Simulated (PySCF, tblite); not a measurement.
# CH₅B: Lewis adducts, part 3 of 4

tblite 0.8.0 and PySCF 2.14.0. Atoms count from 0. Earlier steps stand in the parts before.

## 24. Single point (C₃H₆O): wB97X-D3(BJ)/ma-def2-TZVP

Geometry: PBE0-D3(BJ)/ma-def2-SVP.

The job: settings as JSON, then the geometry in Å.

```
{"job": {"kind": "sp", "xc": "wB97X", "basis": "ma-def2-TZVP", "d3": "d3bj", "grid": 2}, "charge": 0, "multiplicity": 1}
O      0.211894     1.516953    -1.040889
C      0.074598     0.524041    -0.364519
C     -1.287358    -0.056089    -0.072292
C      1.256492    -0.196630     0.234505
H     -1.549026     0.158972     0.977355
H     -1.289180    -1.151300    -0.184116
H     -2.043871     0.395237    -0.726549
H      1.393690    -1.160653    -0.283047
H      2.166701     0.405031     0.118457
H      1.084994    -0.426787     1.297599
```

Standard output:

```text
coarse grid: 8064 points
cycle   1  E = -193.1782526156  dE =  5.019e-01  |g| = 8.136e-01  |ddm| = 2.100e+00
cycle   2  E = -193.0563578074  dE =  1.219e-01  |g| = 1.223e+00  |ddm| = 1.398e+00
cycle   3  E = -193.3148532381  dE = -2.585e-01  |g| = 4.889e-02  |ddm| = 8.370e-01
cycle   4  E = -193.3154664217  dE = -6.132e-04  |g| = 2.552e-02  |ddm| = 7.056e-02
cycle   5  E = -193.3156413350  dE = -1.749e-04  |g| = 6.493e-03  |ddm| = 3.436e-02
cycle   6  E = -193.3156587304  dE = -1.740e-05  |g| = 1.794e-03  |ddm| = 1.394e-02
cycle   7  E = -193.3156605518  dE = -1.821e-06  |g| = 5.145e-04  |ddm| = 6.415e-03
final grid: 77064 points
cycle   8  E = -193.3084491335  dE = -3.217e-05  |g| = 4.726e-03  |ddm| = 3.612e-02
cycle   9  E = -193.3084469597  dE =  2.174e-06  |g| = 5.985e-03  |ddm| = 5.878e-03
cycle  10  E = -193.3084529560  dE = -5.996e-06  |g| = 4.066e-04  |ddm| = 3.280e-03
cycle  11  E = -193.3084529852  dE = -2.914e-08  |g| = 1.469e-04  |ddm| = 4.341e-04
cycle  12  E = -193.3084529908  dE = -5.600e-09  |g| = 1.793e-05  |ddm| = 1.452e-04
converged SCF energy = -193.3084529908
```

Wall time 4.8 s (1 thread of Intel Xeon Platinum 8488C, shared host); peak memory 0.75 GiB.

## 25. Single point (C4H11BO): wB97X-D3(BJ)/ma-def2-TZVP in dichloromethane

Geometry: PBE0-D3(BJ)/ma-def2-SVP.

The job: settings as JSON, then the geometry in Å.

```
{"job": {"kind": "sp", "xc": "wB97X", "basis": "ma-def2-TZVP", "d3": "d3bj", "grid": 2, "solvent": "dichloromethane"}, "charge": 0, "multiplicity": 1}
B      0.564365     0.187775    -0.326700
C     -0.561708     1.229849    -0.814425
H      0.145627    -0.939144    -0.072774
H      1.312516     0.619948     0.536390
H     -1.235776     1.434953     0.034219
H     -1.200531     0.865684    -1.639516
H     -0.136198     2.199216    -1.124334
O      1.569974     0.001124    -1.584052
C      1.476341    -0.800488    -2.514645
C      0.368860    -1.790628    -2.604674
C      2.513912    -0.765670    -3.582290
H      0.367914    -2.409987    -1.694211
H      0.450113    -2.418076    -3.500097
H     -0.594810    -1.259475    -2.597216
H      2.031797    -0.549613    -4.549892
H      3.275891    -0.008134    -3.365412
H      2.979639    -1.759531    -3.679391
```

Standard output:

```text
final grid: 126344 points
cycle   1  E = -259.3554167591  dE = -1.708e-03  |g| = 3.073e-02  |ddm| = 3.833e-01
cycle   2  E = -259.3555390150  dE = -1.223e-04  |g| = 3.227e-02  |ddm| = 1.032e-01
cycle   3  E = -259.3557294623  dE = -1.904e-04  |g| = 5.865e-03  |ddm| = 2.359e-02
cycle   4  E = -259.3557468843  dE = -1.742e-05  |g| = 2.015e-03  |ddm| = 2.469e-02
cycle   5  E = -259.3557488517  dE = -1.967e-06  |g| = 5.026e-04  |ddm| = 5.872e-03
cycle   6  E = -259.3557489753  dE = -1.236e-07  |g| = 1.462e-04  |ddm| = 1.690e-03
cycle   7  E = -259.3557489880  dE = -1.271e-08  |g| = 4.320e-05  |ddm| = 9.258e-04
cycle   8  E = -259.3557489887  dE = -7.344e-10  |g| = 1.075e-05  |ddm| = 1.581e-04
converged SCF energy = -259.3557489887
```

It took 20 s on 1 thread of Intel Xeon Platinum 8488C, shared host; peak memory 1.4 GiB.

## 26. Single point (C3H6O): wB97X-D3(BJ)/ma-def2-TZVP in dichloromethane

Geometry: PBE0-D3(BJ)/ma-def2-SVP.

The job: settings as JSON, then the geometry in Å.

```
{"job": {"kind": "sp", "xc": "wB97X", "basis": "ma-def2-TZVP", "d3": "d3bj", "grid": 2, "solvent": "dichloromethane"}, "charge": 0, "multiplicity": 1}
O      0.211894     1.516953    -1.040889
C      0.074598     0.524041    -0.364519
C     -1.287358    -0.056089    -0.072292
C      1.256492    -0.196630     0.234505
H     -1.549026     0.158972     0.977355
H     -1.289180    -1.151300    -0.184116
H     -2.043871     0.395237    -0.726549
H      1.393690    -1.160653    -0.283047
H      2.166701     0.405031     0.118457
H      1.084994    -0.426787     1.297599
```

Standard output:

```text
final grid: 77064 points
cycle   1  E = -193.3161338660  dE = -9.892e-04  |g| = 3.623e-02  |ddm| = 2.322e-01
cycle   2  E = -193.3161080156  dE =  2.585e-05  |g| = 4.363e-02  |ddm| = 8.332e-02
cycle   3  E = -193.3164249195  dE = -3.169e-04  |g| = 3.755e-03  |ddm| = 2.323e-02
cycle   4  E = -193.3164346128  dE = -9.693e-06  |g| = 7.433e-04  |ddm| = 2.264e-02
cycle   5  E = -193.3164350119  dE = -3.991e-07  |g| = 2.326e-04  |ddm| = 3.255e-03
cycle   6  E = -193.3164350356  dE = -2.372e-08  |g| = 7.284e-05  |ddm| = 7.342e-04
cycle   7  E = -193.3164350385  dE = -2.890e-09  |g| = 1.373e-05  |ddm| = 3.988e-04
converged SCF energy = -193.3164350385
```

Wall time 4.5 s (1 thread of Intel Xeon Platinum 8488C, shared host); peak memory 0.78 GiB.

## 27. Geometry optimisation with GFN2-xTB

This step treats C2H8B−, `C[BH2-]C`.

The job: settings as JSON, then the geometry in Å.

```
{"job": {"kind": "relax", "xc": "GFN2-xTB", "basis": "xTB"}, "charge": -1, "multiplicity": 1}
B      0.891700     0.092900    -0.002500
C     -0.674400    -0.089100    -0.092600
H      1.627100    -0.835400     0.270200
H      1.368700     1.210700    -0.153500
H     -0.985000     0.058100     0.995400
H     -1.004600    -1.115500    -0.340300
H     -1.205200     0.656900    -0.676300
C      1.279500     0.222300     1.604700
H      1.820900     1.156700     1.796000
H      0.339100     0.191700     2.230700
H      1.912500    -0.641500     1.891100
```

Standard output:

```text
step      E/eV     max force
  0    -263.12446    4.862
  1    -263.84084    3.903
  2    -264.84341    1.901
  3    -265.18596    1.492
  4    -265.35808    1.570
  5    -265.49653    0.836
  6    -265.55421    0.729
  7    -265.58661    0.500
  8    -265.59950    0.395
  9    -265.60655    0.283
 10    -265.61143    0.184
 11    -265.61543    0.187
 12    -265.61932    0.187
 13    -265.62290    0.174
 14    -265.62523    0.134
 15    -265.62662    0.131
 16    -265.62768    0.111
 17    -265.62877    0.105
 18    -265.62971    0.108
 19    -265.63047    0.081
 20    -265.63120    0.096
 21    -265.63202    0.126
 22    -265.63278    0.099
 23    -265.63327    0.061
 24    -265.63353    0.035
 25    -265.63370    0.042
 26    -265.63386    0.041
 27    -265.63399    0.040
 28    -265.63411    0.029
 29    -265.63424    0.034
 30    -265.63443    0.047
 31    -265.63476    0.089
 32    -265.63540    0.136
 33    -265.63669    0.182
 34    -265.63868    0.198
 35    -265.64183    0.191
 36    -265.65115    0.304
 37    -265.65680    0.459
 38    -265.66773    0.505
 39    -265.68054    0.480
 40    -265.69453    0.451
 41    -265.69318    0.817
 42    -265.71528    0.278
 43    -265.72482    0.199
 44    -265.72824    0.588
 45    -265.74022    0.184
 46    -265.74452    0.147
 47    -265.74568    0.388
 48    -265.75178    0.113
 49    -265.75353    0.092
 50    -265.75596    0.097
 51    -265.75667    0.104
 52    -265.75782    0.100
 53    -265.75912    0.077
 54    -265.76013    0.070
 55    -265.76053    0.050
 56    -265.76075    0.043
 57    -265.76098    0.042
 58    -265.76139    0.044
 59    -265.76192    0.055
 60    -265.76258    0.087
 61    -265.76342    0.096
 62    -265.76473    0.117
 63    -265.76674    0.151
 64    -265.76887    0.159
 65    -265.77041    0.104
 66    -265.77218    0.109
 67    -265.77301    0.107
 68    -265.77396    0.081
 69    -265.77602    0.088
 70    -265.77711    0.083
 71    -265.77811    0.080
 72    -265.77850    0.044
 73    -265.77873    0.035
 74    -265.77895    0.031
 75    -265.77919    0.035
 76    -265.77938    0.028
 77    -265.77952    0.029
 78    -265.77959    0.023
 79    -265.77964    0.016
 80    -265.77966    0.011
 81    -265.77968    0.011
 82    -265.77971    0.013
 83    -265.77973    0.008
```

The steps of the relaxation: (not every step is listed)

```tsv
step	energy from step 0 (eV)	largest force (eV/Å)
0	0.0000	4.8616
1	-0.7164	3.9032
2	-1.7190	1.9014
3	-2.0615	1.4922
4	-2.2336	1.5700
5	-2.3721	0.8361
6	-2.4298	0.7289
7	-2.4622	0.5002
8	-2.4750	0.3953
15	-2.5022	0.1307
22	-2.5083	0.0988
29	-2.5098	0.0335
36	-2.5267	0.3041
43	-2.6004	0.1994
50	-2.6315	0.0973
57	-2.6365	0.0420
64	-2.6444	0.1592
71	-2.6537	0.0802
78	-2.6551	0.0228
79	-2.6552	0.0160
80	-2.6552	0.0112
81	-2.6552	0.0112
82	-2.6553	0.0126
83	-2.6553	0.0084
```

Close pairs (by a distance rule), those that changed most:

```tsv
bond	before (Å)	after (Å)	change (Å)
B0–C1	1.579	1.652	+0.073
C1–H4	1.141	1.095	-0.046
C7–H9	1.130	1.095	-0.035
B0–H2	1.215	1.230	+0.015
C7–H10	1.109	1.095	-0.013
C1–H5	1.106	1.095	-0.011
C1–H6	1.086	1.096	+0.010
B0–C7	1.658	1.651	-0.007
```

The final coordinates are the input of the step that follows.

## 28. Infrared spectrum with GFN2-xTB

The job: settings as JSON, then the geometry in Å.

```
{"job": {"kind": "ir", "xc": "GFN2-xTB", "basis": "xTB"}, "charge": -1, "multiplicity": 1}
B      0.896486     0.346600     0.187576
C     -0.651141    -0.186763    -0.033073
H      1.662286    -0.298251    -0.527107
H      0.975261     1.534394    -0.121680
H     -1.369828     0.361286     0.585610
H     -0.762718    -1.245668     0.223084
H     -0.986712    -0.079547    -1.070578
C      1.322174     0.155330     1.771598
H      2.342076     0.500852     1.973508
H      0.663438     0.712100     2.446774
H      1.278931    -0.892553     2.087128
```

Standard output:

```text
mode    cm-1     km/mol
  1     164.6      0.00
  2     194.4      3.01
  3     294.7      2.69
  4     632.0      2.66
  5     734.8      0.00
  6     736.5      0.20
  7     762.0      2.70
  8     854.9      2.43
  9     963.4     34.59
 10    1027.9     86.57
 11    1066.6      0.00
 12    1147.8    316.18
 13    1257.5    195.24
 14    1372.1      4.82
 15    1381.4      2.31
 16    1557.8      0.04
 17    1559.1      7.58
 18    1561.9     12.03
 19    1564.8     15.95
 20    2034.0    671.76
 21    2132.5    440.52
 22    2902.5    168.75
 23    2905.1      7.07
 24    2912.5    307.24
 25    2914.8    472.41
 26    2934.1    140.45
 27    2943.9     70.54
ZPE 242.323  H(298)-E 258.226  G(298)-E 174.926 kJ/mol  S 279.39 J/(mol K)
```

Which atoms move in the most intense modes:

```tsv
cm⁻¹	km/mol	atoms
1148	316.2	B0 32 %, H2 29 %, H3 29 %
1258	195.2	H2 45 %, H3 45 %
2034	671.8	H2 46 %, H3 45 %
2132	440.5	H3 49 %, H2 48 %
2902	168.8	H6 31 %, H8 28 %, H4 13 %, H9 12 %
2912	307.2	H8 34 %, H6 32 %, H9 11 %
2915	472.4	H5 27 %, H10 23 %, H4 21 %, H9 18 %
2934	140.4	H10 18 %, H8 18 %, H5 17 %, H9 16 %
```

## 29. Relaxing the molecule at PBE0-D3(BJ)/ma-def2-SVP

This step treats C2H8B−, `C[BH2-]C`.

The job, as its differences from that of step 28:

```diff
@@ -1,2 +1,2 @@
-{"job": {"kind": "ir", "xc": "GFN2-xTB", "basis": "xTB"}, "charge": -1, "multiplicity": 1}
+{"job": {"xc": "PBE0", "basis": "ma-def2-SVP", "d3": "d3bj", "grid": 1, "kind": "geom"}, "charge": -1, "multiplicity": 1}
 B      0.896486     0.346600     0.187576
```

Standard output:

```text
step   0  E = -105.68328830  max force = 0.012158
step   1  E = -105.68474676  max force = 0.002515
step   2  E = -105.68477656  max force = 0.000127
step   3  E = -105.68477676  max force = 0.000034
optimisation converged
```

Run time: 7.2 s. Hardware: 1 thread of Intel Xeon Platinum 8488C, shared host.

Step by step:

```tsv
step	energy from step 0 (eV)	largest force component (eV/Å)
0	0.0000	0.6252
1	-0.0397	0.1293
2	-0.0405	0.0065
3	-0.0405	0.0017
```

Close pairs (by a distance rule), those that changed most:

```tsv
bond	before (Å)	after (Å)	change (Å)
B0–H3	1.230	1.262	+0.032
B0–H2	1.230	1.262	+0.032
C1–H5	1.095	1.110	+0.015
C7–H10	1.095	1.110	+0.015
C1–H4	1.095	1.110	+0.015
C7–H9	1.095	1.110	+0.015
C7–H8	1.096	1.108	+0.012
C1–H6	1.096	1.108	+0.012
```

The next job starts from the end point, and lists it.

```tsv
at the end point	value
point group (found at 0.08 Å tolerance)	C2v
rotational constants (GHz, main isotopes)	25.844, 7.413, 6.547
```

## 30. Single point (C2H8B−): wB97X-D3(BJ)/ma-def2-TZVP

Geometry: PBE0-D3(BJ)/ma-def2-SVP.

The job: settings as JSON, then the geometry in Å.

```
{"job": {"kind": "sp", "xc": "wB97X", "basis": "ma-def2-TZVP", "d3": "d3bj", "grid": 2}, "charge": -1, "multiplicity": 1}
B      0.882153     0.341656     0.202771
C     -0.656572    -0.193664    -0.041248
H      1.675238    -0.301414    -0.538914
H      0.962949     1.558147    -0.123149
H     -1.393290     0.357530     0.580073
H     -0.770442    -1.267423     0.217015
H     -0.987085    -0.085231    -1.093322
C      1.331580     0.161513     1.777300
H      2.364656     0.511668     1.972192
H      0.670476     0.726955     2.467108
H      1.290301    -0.898978     2.103343
```

Standard output:

```text
coarse grid: 8224 points
cycle   1  E = -105.9605811925  dE = -1.107e-01  |g| = 4.266e-01  |ddm| = 1.951e+00
cycle   2  E = -105.9956082480  dE = -3.503e-02  |g| = 3.309e-01  |ddm| = 7.271e-01
cycle   3  E = -106.0253224571  dE = -2.971e-02  |g| = 2.265e-02  |ddm| = 2.653e-01
cycle   4  E = -106.0255273168  dE = -2.049e-04  |g| = 1.005e-02  |ddm| = 4.478e-02
cycle   5  E = -106.0255574712  dE = -3.015e-05  |g| = 1.771e-03  |ddm| = 1.307e-02
cycle   6  E = -106.0255588832  dE = -1.412e-06  |g| = 3.352e-04  |ddm| = 5.110e-03
final grid: 76600 points
cycle   7  E = -106.0158664834  dE = -3.135e-05  |g| = 2.577e-03  |ddm| = 3.946e-02
cycle   8  E = -106.0158675255  dE = -1.042e-06  |g| = 1.803e-03  |ddm| = 6.154e-03
cycle   9  E = -106.0158683630  dE = -8.375e-07  |g| = 1.792e-04  |ddm| = 1.282e-03
cycle  10  E = -106.0158683771  dE = -1.408e-08  |g| = 5.696e-05  |ddm| = 5.011e-04
cycle  11  E = -106.0158683783  dE = -1.187e-09  |g| = 1.546e-05  |ddm| = 8.929e-05
converged SCF energy = -106.0158683783
```

Wall time 3.7 s (1 thread of Intel Xeon Platinum 8488C, shared host); peak memory 0.67 GiB.

## 31. Single point (C2H8B−): wB97X-D3(BJ)/ma-def2-TZVP in dichloromethane

Geometry: PBE0-D3(BJ)/ma-def2-SVP.

The job, as its differences from that of step 30:

```diff
@@ -1,2 +1,2 @@
-{"job": {"kind": "sp", "xc": "wB97X", "basis": "ma-def2-TZVP", "d3": "d3bj", "grid": 2}, "charge": -1, "multiplicity": 1}
+{"job": {"kind": "sp", "xc": "wB97X", "basis": "ma-def2-TZVP", "d3": "d3bj", "grid": 2, "solvent": "dichloromethane"}, "charge": -1, "multiplicity": 1}
 B      0.882153     0.341656     0.202771
```

Standard output:

```text
final grid: 76600 points
cycle   1  E = -106.0960698465  dE = -1.388e-03  |g| = 1.926e-02  |ddm| = 1.993e-01
cycle   2  E = -106.0962249664  dE = -1.551e-04  |g| = 1.091e-02  |ddm| = 6.382e-02
cycle   3  E = -106.0962662702  dE = -4.130e-05  |g| = 3.144e-03  |ddm| = 1.589e-02
cycle   4  E = -106.0962740326  dE = -7.762e-06  |g| = 6.959e-04  |ddm| = 1.689e-02
cycle   5  E = -106.0962743050  dE = -2.723e-07  |g| = 2.181e-04  |ddm| = 2.045e-03
cycle   6  E = -106.0962743402  dE = -3.525e-08  |g| = 3.484e-05  |ddm| = 9.654e-04
cycle   7  E = -106.0962743414  dE = -1.216e-09  |g| = 6.011e-06  |ddm| = 1.978e-04
converged SCF energy = -106.0962743414
```

Run time: 3.7 s. Hardware: 1 thread of Intel Xeon Platinum 8488C, shared host; peak memory 0.74 GiB.

## 32. Lewis adducts: wB97X-D3(BJ)/ma-def2-TZVP

This step combines the energies above: geometries from PBE0-D3(BJ)/ma-def2-SVP, zero-point and thermal terms from GFN2-xTB.

The job: settings as JSON, then the geometry in Å.

```
{"job": {"kind": "la", "atoms": [0], "partners": ["H-", "F-", "acetone", "CH3-"], "geom": {"xc": "PBE0", "basis": "ma-def2-SVP", "d3": "d3bj", "grid": 1}, "level": {"xc": "wB97X", "basis": "ma-def2-TZVP", "d3": "d3bj", "solvents": ["dichloromethane"]}}, "charge": 0, "multiplicity": 1}
B      0.875429     0.099023     0.002737
C     -0.663660    -0.097801    -0.069609
H      1.609618    -0.827773     0.267030
H      1.371234     1.196110    -0.132871
H     -0.981726     0.061901     0.984094
H     -0.993622    -1.113790    -0.331547
H     -1.205629     0.651111    -0.665307
```

Output (the driver's rows laid out field by field):

```text
Lewis adducts, wB97X-D3(BJ)/ma-def2-TZVP // PBE0-D3(BJ)/ma-def2-SVP

row 1
  formula                 CH6B
  charge                  -1
  multiplicity            1
  smiles                  [BH3-]C
  kept                    yes
  pieces                  1
  point_group             C3v
  partner                 H-
  start_atom              0
  bound_to                0 B 1.257
  nearest                 0 B 1.257
  parent_bonds_kept       yes
  electronic              269.0
  enthalpy                255.3
  free_energy             219.32
  solution                dichloromethane 186.23
  partner_charge          -0.097

row 2
  formula                 CH5BF
  charge                  -1
  multiplicity            1
  smiles                  C[BH2-]F
  kept                    yes
  pieces                  1
  point_group             Cs
  partner                 F-
  start_atom              0
  bound_to                0 B 1.467
  nearest                 0 B 1.467
  parent_bonds_kept       yes
  electronic              255.62
  enthalpy                253.11
  free_energy             216.27
  solution                dichloromethane 147.17
  partner_charge          -0.502

row 3
  formula                 C4H11BO
  charge                  0
  multiplicity            1
  smiles                  C[BH2-][O+]=C(C)C
  kept                    yes
  pieces                  1
  point_group             C1
  partner                 acetone
  start_atom              0
  bound_to                0 B 1.621
  nearest                 0 B 1.621
  parent_bonds_kept       yes
  electronic              56.8
  enthalpy                47.73
  free_energy             -4.08
  solution                dichloromethane 58.84
  partner_charge          0.372

row 4
  formula                 C2H8B
  charge                  -1
  multiplicity            1
  smiles                  C[BH2-]C
  kept                    yes
  pieces                  1
  point_group             C2v
  partner                 CH3-
  start_atom              0
  bound_to                0 B 1.647
  nearest                 0 B 1.647
  parent_bonds_kept       yes
  electronic              336.62
  enthalpy                315.88
  free_energy             266.85
  solution                dichloromethane 257.18
  partner_charge          -0.267
```

Run time: 4.1 min. Hardware: 1 thread of Intel Xeon Platinum 8488C, shared host.

Some single points behind these values are not shown above.

Energy given off on binding (kJ/mol, gas phase, 298 K for the thermal columns):

```tsv
partner	nearest atom	electronic	enthalpy	free energy
H-	B0, 1.26 Å	269.0	255.3	219.3
F-	B0, 1.47 Å	255.6	253.1	216.3
acetone	B0, 1.62 Å	56.8	47.7	-4.1
CH3-	B0, 1.65 Å	336.6	315.9	266.9
```

Enthalpies in a continuum (kJ/mol, same sign): dichloromethane: H- 186.2, F- 147.2, acetone 58.8, CH3- 257.2.

## 33. Single point (CH₅B): M06-2X/ma-def2-SVP

Geometry: PBE0-D3(BJ)/ma-def2-SVP.

The job: settings as JSON, then the geometry in Å.

```
{"job": {"kind": "sp", "xc": "M06-2X", "basis": "ma-def2-SVP", "grid": 3}, "charge": 0, "multiplicity": 1}
B      0.875429     0.099023     0.002737
C     -0.663660    -0.097801    -0.069609
H      1.609618    -0.827773     0.267030
H      1.371234     1.196110    -0.132871
H     -0.981726     0.061901     0.984094
H     -0.993622    -1.113790    -0.331547
H     -1.205629     0.651111    -0.665307
```

Standard output:

```text
coarse grid: 22720 points
cycle   1  E = -65.8331633666  dE = -9.228e-02  |g| = 2.054e-01  |ddm| = 2.213e+00
cycle   2  E = -65.8410157773  dE = -7.852e-03  |g| = 1.377e-01  |ddm| = 3.348e-01
cycle   3  E = -65.8459511612  dE = -4.935e-03  |g| = 2.217e-02  |ddm| = 1.254e-01
cycle   4  E = -65.8460997530  dE = -1.486e-04  |g| = 2.261e-03  |ddm| = 2.881e-02
cycle   5  E = -65.8461016280  dE = -1.875e-06  |g| = 5.992e-04  |ddm| = 3.682e-03
final grid: 77208 points
cycle   6  E = -65.8460049113  dE = -1.351e-06  |g| = 9.177e-04  |ddm| = 4.168e-03
cycle   7  E = -65.8460050112  dE = -9.990e-08  |g| = 7.683e-04  |ddm| = 1.490e-03
cycle   8  E = -65.8460051668  dE = -1.556e-07  |g| = 4.750e-05  |ddm| = 6.479e-04
cycle   9  E = -65.8460051677  dE = -8.731e-10  |g| = 1.991e-05  |ddm| = 9.482e-05
converged SCF energy = -65.8460051677
```

Wall time 1.5 s (1 thread of Intel Xeon Platinum 8488C, shared host).

## 34. Single point (CH₆B−): M06-2X/ma-def2-SVP

Geometry: PBE0-D3(BJ)/ma-def2-SVP.

The job: settings as JSON, then the geometry in Å.

```
{"job": {"kind": "sp", "xc": "M06-2X", "basis": "ma-def2-SVP", "grid": 3}, "charge": -1, "multiplicity": 1}
B      0.894118     0.198932     0.286497
C     -0.704645    -0.081470    -0.000015
H      1.494353    -0.872336     0.556734
H      1.445432     0.711944    -0.720345
H     -1.218448    -0.533933     0.872437
H     -0.867507    -0.773488    -0.851183
H     -1.260697     0.846987    -0.242294
H      1.043182     0.985211     1.256274
```

Standard output:

```text
coarse grid: 25192 points
cycle   1  E = -66.4158875499  dE = -1.973e-01  |g| = 3.922e-01  |ddm| = 2.268e+00
cycle   2  E = -66.4345446227  dE = -1.866e-02  |g| = 3.589e-01  |ddm| = 1.045e+00
cycle   3  E = -66.4765530572  dE = -4.201e-02  |g| = 2.728e-02  |ddm| = 4.691e-01
cycle   4  E = -66.4767296930  dE = -1.766e-04  |g| = 1.431e-02  |ddm| = 5.495e-02
cycle   5  E = -66.4767929424  dE = -6.325e-05  |g| = 9.492e-04  |ddm| = 1.686e-02
cycle   6  E = -66.4767933603  dE = -4.178e-07  |g| = 1.937e-04  |ddm| = 2.874e-03
final grid: 87016 points
cycle   7  E = -66.4764820066  dE = -2.618e-06  |g| = 1.122e-03  |ddm| = 5.934e-03
cycle   8  E = -66.4764821261  dE = -1.195e-07  |g| = 9.907e-04  |ddm| = 1.901e-03
cycle   9  E = -66.4764823848  dE = -2.587e-07  |g| = 6.686e-05  |ddm| = 8.410e-04
cycle  10  E = -66.4764823865  dE = -1.666e-09  |g| = 3.998e-05  |ddm| = 1.750e-04
converged SCF energy = -66.4764823865
```

It took 1.9 s on 1 thread of Intel Xeon Platinum 8488C, shared host.

(Part 3 of 4 ends here.)
